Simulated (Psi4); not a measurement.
Pair of molecules: HCl (SMILES Cl) (first 2 atoms) with H2S (SMILES S); geometry from B3LYP-D3(BJ)/def2-TZVP, rigid monomers moved along the line of their centres of mass till H2···S3 is 3.34 Å.
(charge 0, multiplicity 1):
```csv
atom,x (Å),y (Å),z (Å)
Cl,0.5536,0.1862,-0.6266
H,0.4726,0.3489,0.6605
S,0.2065,0.4776,3.9901
H,-0.9247,-0.2467,3.9672
H,0.9765,-0.6138,4.1334
```

Computed with Psi4 with SAPT0/jun-cc-pV(D+d)Z.

Question: Which attractive term is largest, and how does the interaction split up?

Answer: electrostatics -1.62, exchange 0.50, induction -0.29, dispersion -0.36, total -1.77 kcal/mol; the largest attraction is electrostatics.
